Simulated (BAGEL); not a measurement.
# C3H4F2 (SMILES C=CC(F)F) at HF/STO-3G (density fitting with qzvpp-jkfit)

Aim: the vertical singlet–triplet gap of C3H4F2 at HF/STO-3G (density fitting with qzvpp-jkfit), from 2 runs. 

The results are computed with BAGEL 1.2.2.

2 further runs of the same task are left out: 2 set aside as unsound or not needed.

## 1. The structure to begin with

C3H4F2 has 9 atoms, charge 0, and is taken as a singlet. As SMILES, `C=CC(F)F`. Geometry: relaxed at PBE0-D4/def2-TZVP. This is one conformer, not always the lowest.

Bond lengths: C1–C2 1.322 Å, C2–C3 1.490 Å, C3–F4 1.354 Å, C3–F5 1.363 Å, C1–H6 1.083 Å, C1–H7 1.083 Å, C2–H8 1.086 Å, C3–H9 1.097 Å. Some angles: C1–C2–C3 123.8°, C2–C3–F4 111.8°, C2–C3–F5 109.7°, F4–C3–F5 107.5°, C1–C2–H8 121.8°, C3–C2–H8 114.4°, C2–C1–H6 121.3°, C2–C1–H7 121.1°, C2–C3–H9 112.9°, F4–C3–H9 107.6°.

## 2. A single-point energy at HF/STO-3G (density fitting with qzvpp-jkfit)

Contents of input.json:

```json
{ "bagel" : [

{
  "title" : "molecule",
  "basis" : "sto-3g",
  "df_basis" : "qzvpp-jkfit",
  "angstrom" : true,
  "geometry" : [
    { "atom" : "C", "xyz" : [   -0.521900,   -0.520600,   -1.183700 ] },
    { "atom" : "C", "xyz" : [    0.228000,   -0.538200,   -0.095400 ] },
    { "atom" : "C", "xyz" : [    0.252000,    0.558900,    0.913000 ] },
    { "atom" : "F", "xyz" : [   -0.462400,    1.634000,    0.503400 ] },
    { "atom" : "F", "xyz" : [    1.535300,    0.972500,    1.112300 ] },
    { "atom" : "H", "xyz" : [   -1.169700,    0.318600,   -1.407000 ] },
    { "atom" : "H", "xyz" : [   -0.507700,   -1.345300,   -1.885700 ] },
    { "atom" : "H", "xyz" : [    0.877500,   -1.376400,    0.137500 ] },
    { "atom" : "H", "xyz" : [   -0.142500,    0.250400,    1.888600 ] }
  ]
},
{
  "title" : "hf"
},
{
  "title" : "print",
  "file" : "orbitals.molden",
  "orbitals" : true
}

]}
```

Launch:

```console
$ BAGEL_NUM_THREADS=1 BAGEL input.json > input.out
```

The program printed:

```text
* using 1 threads per process

  ===============================================================
  ===============================================================

  *** Geometry ***

  { "atom" : "C", "xyz" : [     -0.986248,     -0.983791,     -2.236869 ] },
  { "atom" : "C", "xyz" : [      0.430858,     -1.017051,     -0.180280 ] },
  { "atom" : "C", "xyz" : [      0.476211,      1.056168,      1.725320 ] },
  { "atom" : "F", "xyz" : [     -0.873809,      3.087812,      0.951288 ] },
  { "atom" : "F", "xyz" : [      2.901297,      1.837759,      2.101942 ] },
  { "atom" : "H", "xyz" : [     -2.210413,      0.602067,     -2.658845 ] },
  { "atom" : "H", "xyz" : [     -0.959414,     -2.542249,     -3.563457 ] },
  { "atom" : "H", "xyz" : [      1.658235,     -2.601019,      0.259837 ] },
  { "atom" : "H", "xyz" : [     -0.269286,      0.473187,      3.568937 ] },

  Number of auxiliary basis functions:      451

  Since a DF basis is specified, we compute 2- and 3-index integrals:
    o Being stored without compression. Storage requirement is 0.003 GB

  Number of basis functions:       29
  Number of electrons      :       40

    * METHOD: MOLECULE                             0.15

  *** RHF ***

  === Nuclear Repulsion ===
   176.6594452947

      * DIIS with orbital gradients will be used.

  === RHF iteration (sto-3g) ===
      0       -310.43163597          0.02201217           0.01
      1       -310.55347344          0.00613946           0.01
      2       -310.56270404          0.00152637           0.01
      3       -310.56360011          0.00055655           0.01
      4       -310.56370648          0.00008236           0.01
      5       -310.56370979          0.00001132           0.01
      6       -310.56370985          0.00000298           0.01
      7       -310.56370986          0.00000116           0.01
      8       -310.56370986          0.00000018           0.01
      9       -310.56370986          0.00000006           0.01
     10       -310.56370986          0.00000002           0.01
     11       -310.56370986          0.00000001           0.01
    * SCF iteration converged.

    * Permanent dipole moment:
           (    0.226725,     0.528463,     0.046419) a.u.

    * METHOD: HF                                   0.23

    * METHOD: PRINT                                0.00

  ===============================================================
```

It took 0.54 s on 1 thread of Arm Neoverse V1, shared host; peak memory 0.084 GiB.

## 3. The triplet

Contents of calc.json:

```json
{ "bagel" : [

{
  "title" : "molecule",
  "basis" : "sto-3g",
  "df_basis" : "qzvpp-jkfit",
  "angstrom" : true,
  "geometry" : [
    { "atom" : "C", "xyz" : [   -0.521900,   -0.520600,   -1.183700 ] },
    { "atom" : "C", "xyz" : [    0.228000,   -0.538200,   -0.095400 ] },
    { "atom" : "C", "xyz" : [    0.252000,    0.558900,    0.913000 ] },
    { "atom" : "F", "xyz" : [   -0.462400,    1.634000,    0.503400 ] },
    { "atom" : "F", "xyz" : [    1.535300,    0.972500,    1.112300 ] },
    { "atom" : "H", "xyz" : [   -1.169700,    0.318600,   -1.407000 ] },
    { "atom" : "H", "xyz" : [   -0.507700,   -1.345300,   -1.885700 ] },
    { "atom" : "H", "xyz" : [    0.877500,   -1.376400,    0.137500 ] },
    { "atom" : "H", "xyz" : [   -0.142500,    0.250400,    1.888600 ] }
  ]
},
{ "title" : "uhf", "nopen" : 2 },
{ "title" : "print", "file" : "orbitals.molden", "orbitals" : true }

]}
```

Launch:

```console
$ BAGEL_NUM_THREADS=1 BAGEL calc.json > calc.out
```

The program printed:

```text
* using 1 threads per process

  ===============================================================
  ===============================================================

  *** Geometry ***

  { "atom" : "C", "xyz" : [     -0.986248,     -0.983791,     -2.236869 ] },
  { "atom" : "C", "xyz" : [      0.430858,     -1.017051,     -0.180280 ] },
  { "atom" : "C", "xyz" : [      0.476211,      1.056168,      1.725320 ] },
  { "atom" : "F", "xyz" : [     -0.873809,      3.087812,      0.951288 ] },
  { "atom" : "F", "xyz" : [      2.901297,      1.837759,      2.101942 ] },
  { "atom" : "H", "xyz" : [     -2.210413,      0.602067,     -2.658845 ] },
  { "atom" : "H", "xyz" : [     -0.959414,     -2.542249,     -3.563457 ] },
  { "atom" : "H", "xyz" : [      1.658235,     -2.601019,      0.259837 ] },
  { "atom" : "H", "xyz" : [     -0.269286,      0.473187,      3.568937 ] },

  Number of auxiliary basis functions:      451

  Since a DF basis is specified, we compute 2- and 3-index integrals:
    o Being stored without compression. Storage requirement is 0.003 GB

  Number of basis functions:       29
  Number of electrons      :       40

    * METHOD: MOLECULE                             0.15

  *** Open-shell HF ***

  === Nuclear Repulsion ===
   176.6594452947

      * DIIS with orbital gradients will be used.

  === UHF iteration (sto-3g) ===
      0       -310.28019235          0.04348938           0.04
      1       -310.41687976          0.01109726           0.03
      2       -310.42806404          0.00318449           0.03
      3       -310.42953835          0.00113813           0.03
      4       -310.43009081          0.00035031           0.03
      5       -310.43018531          0.00010645           0.03
      6       -310.43019249          0.00002369           0.04
      7       -310.43019291          0.00000838           0.03
      8       -310.43019304          0.00000435           0.04
      9       -310.43019311          0.00000092           0.03
     10       -310.43019311          0.00000046           0.03
     11       -310.43019311          0.00000015           0.04
     12       -310.43019311          0.00000006           0.03
     13       -310.43019311          0.00000003           0.04
     14       -310.43019311          0.00000001           0.04
     15       -310.43019311          0.00000001           0.03
    * SCF iteration converged.

    * S^2 (UHF) is 2.0221

    * Permanent dipole moment:
           (    0.195768,     0.543460,     0.020631) a.u.

    * METHOD: UHF                                  0.62

    * METHOD: PRINT                                0.00

  ===============================================================
```

Run time: 0.95 s. Hardware: 1 thread of Arm Neoverse V1, shared host; peak memory 0.084 GiB.

## 4. Results

Level: HF/STO-3G (density fitting with qzvpp-jkfit).

| quantity | value |
| --- | --- |
| singlet: total energy | -310.56371 Eh |
| singlet: dipole moment | 1.47 D |
| singlet: HOMO energy | -9.23 eV |
| singlet: LUMO energy | 7.95 eV |
| singlet: HOMO–LUMO gap | 17.18 eV |
| triplet: total energy | -310.43019 Eh |
| triplet: dipole moment | 1.47 D |
| triplet: ⟨S²⟩ | 2.022 |
| vertical energy of the triplet above the singlet | 3.633 eV |

**Reading.** At this shape the triplet lies 3.63 eV (351 kJ/mol) above the singlet. In a minimal basis such a difference can be off by several eV, whatever the method.
